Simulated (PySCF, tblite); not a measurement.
# CH₅O₃+, an ion with solvent molecules as drawn: NMR shifts, interaction energy, infrared bands, spin-spin couplings and core binding energies, part 3 of 3

tblite 0.8.0 and PySCF 2.14.0. Atoms count from 0, parts from 1. Earlier steps stand in the parts before.

### 8 Indirect couplings: B3LYP/pcJ-1

The job: settings as JSON, then the geometry in Å.

```
{"job": {"kind": "j", "xc": "B3LYP", "basis": "pcJ-1"}, "charge": 1, "multiplicity": 1, "parts": [{"atoms": "0-3", "charge": 1, "multiplicity": 1}, {"atoms": "4-8", "charge": 0, "multiplicity": 1}]}
O     -0.495882    -0.240113    -0.387446
H     -0.099320    -0.980545    -0.868316
H     -0.437048     1.335463    -1.086251
H     -0.239498    -0.353356     0.538909
O     -2.773375     0.949446    -1.151382
C     -2.148760     1.976250    -1.546633
O     -0.896380     2.128543    -1.486583
H     -2.165755     0.255736    -0.777573
H     -2.741152     2.793571    -1.975163
```

With the program's defaults for keys left out, this is: B3LYP/pcJ-1 indirect spin-spin coupling, non-relativistic, gas phase.

The program printed:

```text
coarse grid: 7448 points
cycle   1  E = -266.3381332856  dE =  8.890e-01  |g| = 9.550e-01  |ddm| = 2.087e+00
cycle   2  E = -266.1392262569  dE =  1.989e-01  |g| = 1.451e+00  |ddm| = 1.034e+00
cycle   3  E = -266.4890716283  dE = -3.498e-01  |g| = 7.555e-02  |ddm| = 6.594e-01
cycle   4  E = -266.4900045840  dE = -9.330e-04  |g| = 3.349e-02  |ddm| = 5.433e-02
cycle   5  E = -266.4901739072  dE = -1.693e-04  |g| = 1.365e-02  |ddm| = 2.069e-02
cycle   6  E = -266.4902023601  dE = -2.845e-05  |g| = 2.652e-03  |ddm| = 6.903e-03
cycle   7  E = -266.4902033400  dE = -9.799e-07  |g| = 1.168e-03  |ddm| = 1.722e-03
final grid: 71696 points
cycle   8  E = -266.5431293383  dE = -1.519e-04  |g| = 4.480e-03  |ddm| = 1.328e-02
cycle   9  E = -266.5431263728  dE =  2.966e-06  |g| = 5.495e-03  |ddm| = 4.350e-03
cycle  10  E = -266.5431312728  dE = -4.900e-06  |g| = 1.616e-03  |ddm| = 3.182e-03
cycle  11  E = -266.5431316450  dE = -3.722e-07  |g| = 6.355e-04  |ddm| = 9.478e-04
cycle  12  E = -266.5431317168  dE = -7.182e-08  |g| = 1.282e-04  |ddm| = 3.311e-04
cycle  13  E = -266.5431317194  dE = -2.645e-09  |g| = 1.815e-05  |ddm| = 6.590e-05
cycle  14  E = -266.5431317195  dE = -4.275e-11  |g| = 8.152e-06  |ddm| = 1.193e-05
converged SCF energy = -266.5431317195

Indirect spin-spin couplings (Hz)
  i      j    bonds     total        FC       PSO       DSO        SD
  0 O    1 H    1    -94.689   -84.722    -9.770    -0.141    -0.055
  0 O    2 H   99      9.073     8.725     1.229    -0.616    -0.265
  0 O    3 H    1    -94.771   -84.810    -9.765    -0.141    -0.056
  0 O    4 O   99      2.014     1.918    -0.086     0.007     0.174
  0 O    5 C   99      1.441     1.315     0.124     0.006    -0.005
  0 O    6 O   99      3.039     2.967    -0.139     0.008     0.204
  0 O    7 H   99      8.323     8.001     1.155    -0.589    -0.244
  0 O    8 H   99     -5.019    -5.101    -0.143     0.217     0.008
  1 H    2 H   99     -0.407    -0.295     0.599    -0.731     0.021
  1 H    3 H    2     -8.897   -10.153     7.357    -6.865     0.764
  1 H    4 O   99      0.173     0.164    -0.133     0.186    -0.045
  1 H    5 C   99     -0.194     0.014     0.243    -0.411    -0.041
  1 H    6 O   99      0.164     0.157    -0.126     0.187    -0.054
  1 H    7 H   99     -0.375    -0.277     0.511    -0.627     0.018
  2 H    3 H   99     -0.413    -0.301     0.610    -0.742     0.020
  2 H    4 O    3     -1.690    -3.684     1.451     0.055     0.488
  2 H    5 C    2     -8.218    -5.854    -1.416    -0.681    -0.267
  2 H    6 O    1    -81.564   -76.044    -5.194    -0.418     0.092
  2 H    7 H    4      0.405     0.178    -3.599     3.421     0.405
  2 H    8 H    3     17.158    17.452     4.264    -4.641     0.083
  3 H    4 O   99      0.169     0.161    -0.133     0.187    -0.046
  3 H    5 C   99     -0.195     0.013     0.245    -0.412    -0.041
  3 H    6 O   99      0.162     0.155    -0.127     0.188    -0.055
  3 H    7 H   99     -0.381    -0.283     0.521    -0.637     0.018
  4 O    5 C    1     34.590    23.023    12.026    -0.103    -0.355
  4 O    6 O    2     -6.402     0.476    -8.099    -0.043     1.263
  4 O    7 H    1    -82.843   -76.963    -5.560    -0.403     0.083
  4 O    8 H    2    -27.877   -28.946     0.787     0.295    -0.013
  5 C    6 O    1     34.357    22.694    12.161    -0.103    -0.395
  5 C    7 H    2     -8.269    -5.888    -1.413    -0.705    -0.264
  5 C    8 H    1    265.396   264.270    -0.905     1.081     0.949
  6 O    7 H    3     -1.592    -3.638     1.494     0.062     0.491
  6 O    8 H    2    -27.245   -28.313     0.791     0.298    -0.021
  7 H    8 H    3     17.499    17.801     4.312    -4.698     0.083

== part 1 alone, relaxed ==
coarse grid: 2952 points
cycle   1  E = -76.6726481238  dE =  3.733e-01  |g| = 3.731e-01  |ddm| = 1.099e+00
cycle   2  E = -76.6663975190  dE =  6.251e-03  |g| = 4.290e-01  |ddm| = 2.988e-01
cycle   3  E = -76.6941275262  dE = -2.773e-02  |g| = 4.607e-02  |ddm| = 1.704e-01
cycle   4  E = -76.6944580501  dE = -3.305e-04  |g| = 4.203e-03  |ddm| = 1.896e-02
cycle   5  E = -76.6944602152  dE = -2.165e-06  |g| = 2.843e-04  |ddm| = 1.704e-03
final grid: 27328 points
cycle   6  E = -76.7078307586  dE = -4.713e-05  |g| = 2.916e-03  |ddm| = 5.821e-03
cycle   7  E = -76.7078298072  dE =  9.514e-07  |g| = 3.846e-03  |ddm| = 2.457e-03
cycle   8  E = -76.7078320454  dE = -2.238e-06  |g| = 9.034e-05  |ddm| = 1.383e-03
cycle   9  E = -76.7078320459  dE = -5.647e-10  |g| = 1.143e-05  |ddm| = 2.798e-05
converged SCF energy = -76.7078320459

Indirect spin-spin couplings (Hz)
  i      j    bonds     total        FC       PSO       DSO        SD
  0 O    1 H    1   -126.514  -120.461    -6.277    -0.042     0.265
  0 O    2 H    1   -126.523  -120.470    -6.277    -0.042     0.265
  0 O    3 H    1   -126.511  -120.457    -6.277    -0.042     0.265
  1 H    2 H    2     -3.092    -3.092     8.015    -8.275     0.260
  1 H    3 H    2     -3.100    -3.100     8.014    -8.274     0.261
  2 H    3 H    2     -3.094    -3.094     8.015    -8.275     0.260

== part 2 alone, relaxed ==
coarse grid: 4504 points
cycle   1  E = -189.5736651192  dE =  5.223e-01  |g| = 9.434e-01  |ddm| = 1.786e+00
cycle   2  E = -189.1443813294  dE =  4.293e-01  |g| = 1.792e+00  |ddm| = 1.503e+00
cycle   3  E = -189.7102923597  dE = -5.659e-01  |g| = 3.327e-01  |ddm| = 1.145e+00
cycle   4  E = -189.7287697688  dE = -1.848e-02  |g| = 9.237e-02  |ddm| = 2.097e-01
cycle   5  E = -189.7301032474  dE = -1.333e-03  |g| = 1.701e-02  |ddm| = 4.637e-02
cycle   6  E = -189.7301615754  dE = -5.833e-05  |g| = 4.375e-03  |ddm| = 1.249e-02
cycle   7  E = -189.7301652673  dE = -3.692e-06  |g| = 6.771e-04  |ddm| = 2.944e-03
final grid: 44368 points
cycle   8  E = -189.7716518862  dE = -9.260e-05  |g| = 4.905e-03  |ddm| = 7.239e-03
cycle   9  E = -189.7716409109  dE =  1.098e-05  |g| = 9.038e-03  |ddm| = 6.252e-03
cycle  10  E = -189.7716550183  dE = -1.411e-05  |g| = 1.231e-03  |ddm| = 4.917e-03
cycle  11  E = -189.7716552224  dE = -2.042e-07  |g| = 6.261e-04  |ddm| = 9.016e-04
cycle  12  E = -189.7716552901  dE = -6.766e-08  |g| = 1.036e-04  |ddm| = 2.975e-04
cycle  13  E = -189.7716552920  dE = -1.857e-09  |g| = 8.863e-06  |ddm| = 6.590e-05
cycle  14  E = -189.7716552920  dE = -1.421e-11  |g| = 1.449e-06  |ddm| = 6.646e-06
converged SCF energy = -189.7716552920

Indirect spin-spin couplings (Hz)
  i      j    bonds     total        FC       PSO       DSO        SD
  0 O    1 C    1     36.180    28.819     7.187    -0.106     0.281
  0 O    2 O    2     -7.385    -0.366    -8.231    -0.048     1.261
  0 O    3 H    1    -73.764   -63.356   -10.103    -0.297    -0.008
  0 O    4 H    2    -45.838   -46.627     0.536     0.204     0.049
  1 C    2 O    1     28.044    16.983    13.909    -0.064    -2.784
  1 C    3 H    2     -7.299    -5.543    -0.991    -0.624    -0.142
  1 C    4 H    1    230.065   229.202    -0.712     1.137     0.439
  2 O    3 H    3      1.959    -1.376     2.655     0.081     0.599
  2 O    4 H    2     -9.368   -10.580     1.079     0.460    -0.326
  3 H    4 H    3     15.979    16.418     4.536    -4.961    -0.014
```

It took 21 s on 1 thread of Arm Neoverse V1, shared host; peak memory 0.75 GiB.

Beyond four bonds or across contacts, the largest of 1 Hz or more: O0–H2 9.1 Hz, O0–H7 8.3 Hz, O0–H8 -5.0 Hz, O0–O6 3.0 Hz.

Couplings of 1 Hz or more over one to four bonds, nine at most for each number (isotopes 13C, 1H, 17O):

```csv
pair,bonds,J (Hz),Fermi contact (Hz),dihedral (°)
C5–H8,1,265.4,264.3,–
O0–H3,1,-94.8,-84.8,–
O0–H1,1,-94.7,-84.7,–
O4–H7,1,-82.8,-77.0,–
H2–O6,1,-81.6,-76.0,–
O4–C5,1,34.6,23.0,–
C5–O6,1,34.4,22.7,–
O4–H8,2,-27.9,-28.9,–
O6–H8,2,-27.2,-28.3,–
H1–H3,2,-8.9,-10.2,–
C5–H7,2,-8.3,-5.9,–
H2–C5,2,-8.2,-5.9,–
O4–O6,2,-6.4,0.5,–
H7–H8,3,17.5,17.8,180
H2–H8,3,17.2,17.5,-180
H2–O4,3,-1.7,-3.7,0
O6–H7,3,-1.6,-3.6,0
```

Quadrupole couplings from the field gradients of the same density:

```csv
atom,isotope,eQq/h (MHz),η
O0,17O,9.735,0.74
O4,17O,-7.818,0.20
O6,17O,-7.670,0.25
```

### 9 X-ray photoelectron lines: SCAN, X2C

Settings changed since step 8:

```diff
@@ -1,2 +1,2 @@
-{"job": {"kind": "j", "xc": "B3LYP", "basis": "pcJ-1"}, "charge": 1, "multiplicity": 1, "parts": [{"atoms": "0-3", "charge": 1, "multiplicity": 1}, {"atoms": "4-8", "charge": 0, "multiplicity": 1}]}
+{"job": {"kind": "xps", "holes": 3}, "charge": 1, "multiplicity": 1, "parts": [{"atoms": "0-3", "charge": 1, "multiplicity": 1}, {"atoms": "4-8", "charge": 0, "multiplicity": 1}]}
 O     -0.495882    -0.240113    -0.387446
```

With the program's defaults for keys left out, this is: delta-SCF UKS SCAN, pcX-2 on the ionised atom, pcseg-1 elsewhere, spin-free X2C.

The program printed:

```text
ground state, core basis on atom 0 (O), 112 functions
  cycle   1  E = -266.44681265  |g| = 8.90e-01
  cycle   2  E = -266.19590561  |g| = 1.47e+00
  cycle   3  E = -266.57893460  |g| = 9.86e-02
  cycle   4  E = -266.58085961  |g| = 2.79e-02
  cycle   5  E = -266.58096028  |g| = 1.67e-02
  cycle   6  E = -266.58100282  |g| = 8.12e-03
  cycle   7  E = -266.58101397  |g| = 2.92e-03
  cycle   8  E = -266.58101542  |g| = 1.17e-03
  cycle   9  E = -266.58101592  |g| = 1.01e-04
  E(ground) = -266.58965619 Eh
hole in O 1s of atom 0
  cycle   1  E = -245.71614717  |g| = 2.21e+00
  cycle   2  E = -245.53816813  |g| = 2.02e+00
  cycle   3  E = -246.47405185  |g| = 3.07e-01
  cycle   4  E = -246.49201848  |g| = 9.80e-02
  cycle   5  E = -246.49469102  |g| = 4.56e-02
  cycle   6  E = -246.49536281  |g| = 1.41e-02
  cycle   7  E = -246.49544577  |g| = 4.63e-03
  cycle   8  E = -246.49545056  |g| = 3.49e-03
  cycle   9  E = -246.49545428  |g| = 5.93e-04
  cycle  10  E = -246.49545494  |g| = 8.40e-05
  E(ion) = -246.50510163 Eh   <S^2> = 0.7608   hole on atom = 1.000   binding energy = 546.529 eV
ground state, core basis on atom 4 (O), 112 functions
  cycle   1  E = -266.58157259  |g| = 1.14e-01
  cycle   2  E = -266.57906334  |g| = 1.38e-01
  cycle   3  E = -266.58189254  |g| = 5.58e-02
  cycle   4  E = -266.58231790  |g| = 2.78e-02
  cycle   5  E = -266.58246136  |g| = 2.05e-03
  cycle   6  E = -266.58246258  |g| = 7.10e-04
  cycle   7  E = -266.58246263  |g| = 1.64e-04
  E(ground) = -266.59188149 Eh
hole in O 1s of atom 4
  cycle   1  E = -245.67232830  |g| = 2.21e+00
  cycle   2  E = -244.78694385  |g| = 2.44e+00
  cycle   3  E = -246.17113540  |g| = 8.70e-01
  cycle   4  E = -246.33213286  |g| = 6.00e-01
  cycle   5  E = -246.46071364  |g| = 1.44e-01
  cycle   6  E = -246.46691951  |g| = 6.80e-02
  cycle   7  E = -246.46852321  |g| = 1.15e-02
  cycle   8  E = -246.46857647  |g| = 3.24e-03
  cycle   9  E = -246.46858171  |g| = 5.33e-04
  cycle  10  E = -246.46858221  |g| = 1.87e-04
  E(ion) = -246.47924422 Eh   <S^2> = 0.7618   hole on atom = 1.000   binding energy = 547.293 eV
ground state, core basis on atom 6 (O), 112 functions
  cycle   1  E = -266.58015420  |g| = 1.45e-01
  cycle   2  E = -266.56935919  |g| = 2.63e-01
  cycle   3  E = -266.58217347  |g| = 4.37e-02
  cycle   4  E = -266.58244653  |g| = 2.21e-02
  cycle   5  E = -266.58253027  |g| = 2.02e-03
  cycle   6  E = -266.58253197  |g| = 4.89e-04
  E(ground) = -266.59184135 Eh
hole in O 1s of atom 6
  cycle   1  E = -245.67457272  |g| = 2.22e+00
  cycle   2  E = -244.80139002  |g| = 2.44e+00
  cycle   3  E = -246.17748949  |g| = 8.66e-01
  cycle   4  E = -246.33630337  |g| = 5.96e-01
  cycle   5  E = -246.46365156  |g| = 1.41e-01
  cycle   6  E = -246.46950612  |g| = 6.74e-02
  cycle   7  E = -246.47108375  |g| = 1.16e-02
  cycle   8  E = -246.47113705  |g| = 3.55e-03
  cycle   9  E = -246.47114289  |g| = 5.99e-04
  cycle  10  E = -246.47114405  |g| = 1.97e-04
  E(ion) = -246.48134141 Eh   <S^2> = 0.7620   hole on atom = 1.000   binding energy = 547.235 eV

== part 1 alone, relaxed ==
ground state, core basis on atom 0 (O), 60 functions
  cycle   1  E = -76.72568756  |g| = 4.25e-01
  cycle   2  E = -76.70535923  |g| = 5.46e-01
  cycle   3  E = -76.75127044  |g| = 5.35e-02
  cycle   4  E = -76.75170343  |g| = 6.71e-03
  cycle   5  E = -76.75171001  |g| = 4.33e-04
  E(ground) = -76.75028165 Eh
hole in O 1s of atom 0
  cycle   1  E = -55.71649450  |g| = 2.19e+00
  cycle   2  E = -55.62295575  |g| = 1.92e+00
  cycle   3  E = -56.44245896  |g| = 2.66e-01
  cycle   4  E = -56.45613924  |g| = 1.54e-02
  cycle   5  E = -56.45620426  |g| = 4.30e-03
  cycle   6  E = -56.45621147  |g| = 1.33e-03
  cycle   7  E = -56.45621234  |g| = 2.63e-04
  E(ion) = -56.45616228 Eh   <S^2> = 0.7601   hole on atom = 1.000   binding energy = 552.231 eV

== part 2 alone, relaxed ==
ground state, core basis on atom 0 (O), 83 functions
  cycle   1  E = -189.68397652  |g| = 8.69e-01
  cycle   2  E = -189.24908770  |g| = 1.71e+00
  cycle   3  E = -189.79028869  |g| = 3.87e-01
  cycle   4  E = -189.81721588  |g| = 9.62e-02
  cycle   5  E = -189.81875736  |g| = 2.20e-02
  cycle   6  E = -189.81886942  |g| = 5.72e-03
  cycle   7  E = -189.81887721  |g| = 9.16e-04
  cycle   8  E = -189.81887597  |g| = 1.31e-04
  E(ground) = -189.82412859 Eh
hole in O 1s of atom 0
  cycle   1  E = -169.15071840  |g| = 2.22e+00
  cycle   2  E = -168.23438740  |g| = 2.48e+00
  cycle   3  E = -169.51581468  |g| = 1.03e+00
  cycle   4  E = -169.79648541  |g| = 6.25e-01
  cycle   5  E = -169.94367279  |g| = 6.94e-02
  cycle   6  E = -169.94519982  |g| = 2.25e-02
  cycle   7  E = -169.94542336  |g| = 5.02e-03
  cycle   8  E = -169.94543641  |g| = 1.22e-03
  cycle   9  E = -169.94543843  |g| = 4.35e-04
  E(ion) = -169.95153864 Eh   <S^2> = 0.7631   hole on atom = 1.000   binding energy = 540.761 eV
ground state, core basis on atom 2 (O), 83 functions
  cycle   1  E = -189.81709033  |g| = 1.22e-01
  cycle   2  E = -189.81041819  |g| = 2.05e-01
  cycle   3  E = -189.81769748  |g| = 5.93e-02
  cycle   4  E = -189.81821448  |g| = 2.81e-02
  cycle   5  E = -189.81835463  |g| = 1.01e-03
  cycle   6  E = -189.81835594  |g| = 1.75e-04
  E(ground) = -189.82333381 Eh
hole in O 1s of atom 2
  cycle   1  E = -169.21202839  |g| = 2.22e+00
  cycle   2  E = -168.53706129  |g| = 2.33e+00
  cycle   3  E = -169.76212264  |g| = 8.24e-01
  cycle   4  E = -169.90118002  |g| = 5.53e-01
  cycle   5  E = -170.01535098  |g| = 9.40e-02
  cycle   6  E = -170.01843054  |g| = 3.44e-02
  cycle   7  E = -170.01893888  |g| = 2.93e-03
  cycle   8  E = -170.01894372  |g| = 8.77e-04
  cycle   9  E = -170.01894467  |g| = 2.85e-04
  E(ion) = -170.02584314 Eh   <S^2> = 0.7650   hole on atom = 1.000   binding energy = 538.717 eV
```

It took 19 s on 1 thread of Arm Neoverse V1, shared host; peak memory 0.41 GiB.

The holes in one table. −ε is the ground-state orbital energy:

```csv
hole,stands for,ΔSCF (eV),−ε (eV),⟨S²⟩
O1s on O0,O0,546.53,523.8,0.761
O1s on O4,O4,547.29,525.0,0.762
O1s on O6,O6,547.23,524.9,0.762
```

### 10 Comparing the runs

Energies in kcal/mol, with wall time:

```csv
run,counterpoise,BSSE,electrostatic,Pauli,orbital,dispersion,time
wB97M-D3(BJ)/def2-TZVPD,-125.5,0.26,-44.31,81.59,-161.5,-1.56,49 s
PBE0-D3(BJ)/def2-TZVPD,-127.5,0.27,-44.97,80.68,-162.6,-0.88,21 s
```

### 11 Summary of results

The summary covers parts 1 to 3.

| quantity | value |
| --- | --- |
| binding energy (GFN2-xTB) | -34.15 kcal/mol (rough: tight binding is poor for bare ions) |
| rotational constants (main isotopes) | 11.61, 5.09, 3.60 GHz |
| shieldings of C, H, O (PBE0/pcSseg-2) | C5 -4.7, H2 17.7, H7 18.4, H8 22.9, H3 27.2, H1 27.2, O6 67.4, O4 71.9 ppm and more |
| interaction energy, counterpoise (wB97M-D3(BJ)/def2-TZVPD) | -125.5 kcal/mol |
| superposition error | 0.26 kcal/mol |
| binding energy (with deformation) | -38.55 kcal/mol |
| strongest single infrared mode (PBE0-D3(BJ)/def2-SVPD) | 3363 cm⁻¹ |
| largest coupling of the table (B3LYP/pcJ-1) | $^{1}J$(C,H) C5–H8, 265.4 Hz |
| O1s binding energies, SCAN/pcX-2 | O4 547.29, O6 547.23, O0 546.53 eV |
| range of the interaction energy over the runs of this table | -127.5 to -125.5 kcal/mol |

**Reading.** Bonds broke on relaxing, so the results belong to the rearranged structure. New bonds formed on relaxing, so the results belong to the rearranged structure. In the structure that the search hands on, at its xTB geometry, the leading contact, judged by the atoms' radii, is H2···O6 (bond, 1.01 Å). Further contacts there: H7···O0 (hydrogen bond, 1.76 Å). A later relaxation moves these distances. The start of the PBE0/def2-SVPD relaxation was shaken at random by about 0.01 Å, so part of the energy gained, and of the first lengths quoted, undoes that. The optimisation took 8 steps and gained 0.045 eV; among the close pairs (by a distance rule), O0–H1 changed most, from 0.938 to 0.968 Å. At this geometry H2 has moved to O6 of another part (1.00 Å), so this energy is mostly that of cutting a chemical bond between strained fragments, not an intermolecular interaction. The parts are strongly deformed in the cluster, so the interaction energy holds bonds cut by the partition and is not to be read as the attraction of intact molecules. No mode is imaginary at PBE0-D3(BJ)/def2-SVPD; the softest lies at 68 cm⁻¹. The interaction energy runs from -127.5 (PBE0-D3(BJ)/def2-TZVPD) to -125.5 kcal/mol (wB97M-D3(BJ)/def2-TZVPD).
